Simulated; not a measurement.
# C₃H₄ClFO: geometry optimisation

Program: an electronic-structure code. Level of theory: RHF/def2-SVP. These are calculated values, not measurements.

## 1. The system as given

SMILES `FC1(Cl)CCO1`, 10 atoms, charge 0, spin multiplicity 1.

Atoms are counted from 1 here; the program's logs count them from 0.

Bond lengths: F1–C2 1.355 Å, C2–Cl3 1.822 Å, C2–C4 1.534 Å, C2–O6 1.392 Å, C4–C5 1.539 Å, C4–H7 1.104 Å, C4–H8 1.106 Å, C5–O6 1.460 Å, C5–H9 1.109 Å, C5–H10 1.110 Å. Angles: F1–C2–Cl3 106.6°, F1–C2–C4 116.9°, F1–C2–O6 111.8°, Cl3–C2–C4 115.2°, Cl3–C2–O6 112.5°, C4–C2–O6 93.7°, C2–C4–C5 83.4°, C2–C4–H7 116.2°, C2–C4–H8 111.3°, C5–C4–H7 117.9°, C5–C4–H8 114.7°, H7–C4–H8 110.9°, C4–C5–O6 90.8°, C4–C5–H9 117.0°, C4–C5–H10 115.4°, O6–C5–H9 111.0°, O6–C5–H10 111.1°, H9–C5–H10 110.0° and more.

Geometry (Å):

```xyz
10

F    -0.71064   -1.66460    1.17309
C     0.15595   -0.77713    0.62809
Cl    1.81697   -1.50980    0.77881
C    -0.19313   -0.23237   -0.76272
C    -0.11426    1.13033   -0.05232
O     0.06751    0.47117    1.23772
H     0.53575   -0.43971   -1.56504
H    -1.21213   -0.53507   -1.06834
H    -1.03135    1.75418   -0.05480
H     0.76832    1.75192   -0.31138
```

## 2. Relaxation

File input.yaml:

```yaml
crystal:
  periodic: [false, false, false]
  atoms:
    - { symbol: F, position_ang: [-0.710637, -1.664605, 1.173092] }
    - { symbol: C, position_ang: [0.155954, -0.777134, 0.628087] }
    - { symbol: Cl, position_ang: [1.816968, -1.509796, 0.778807] }
    - { symbol: C, position_ang: [-0.193134, -0.232375, -0.762724] }
    - { symbol: C, position_ang: [-0.114258, 1.130325, -0.052317] }
    - { symbol: O, position_ang: [0.067508, 0.471168, 1.237724] }
    - { symbol: H, position_ang: [0.535755, -0.439711, -1.565041] }
    - { symbol: H, position_ang: [-1.212128, -0.535072, -1.068342] }
    - { symbol: H, position_ang: [-1.031346, 1.754182, -0.054803] }
    - { symbol: H, position_ang: [0.768318, 1.751917, -0.311383] }
basis:
  gaussian: { orbitals: def2-SVP }
hamiltonian:
  xc: hf
output:
  forces: true
relax:
  f_tol: 0.003
  max_steps: 120
```

Command:

```
$ dft run input.yaml --threads 1 --pin off --max-ram 2560MiB --backend cpu --events-out ev --progress --plain --runs-dir out
```

Q: Estimate wall time and peak memory on 1 thread of Intel Xeon 6975P-C (Granite Rapids), shared host.

About 22 s, with a peak of 0.25 GiB.
